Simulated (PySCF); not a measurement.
PySCF input:

```python
from pyscf import gto, scf, dft

mol = gto.M(
    atom='''
    N    -0.00000000   -0.00000000   -0.61062678
    O     0.00000000    0.00000000    0.53429844
    ''',
    basis='def2-tzvpd',
    charge=1,
    spin=0,
    verbose=4,
)

mf = dft.RKS(mol, xc='m062x').density_fit(auxbasis='def2-universal-jkfit')
mf.grids.level = 4
mf.conv_tol = 1e-9
mf.max_cycle = 100
mf.max_memory = 1500
mf.kernel()
if not mf.converged:
    mf = mf.newton()
    mf.kernel(mf.make_rdm1())
mf.analyze()
```

Question: What final total energy does it print?

Answer: -129.52604 Eh (M06-2X/def2-TZVPD).
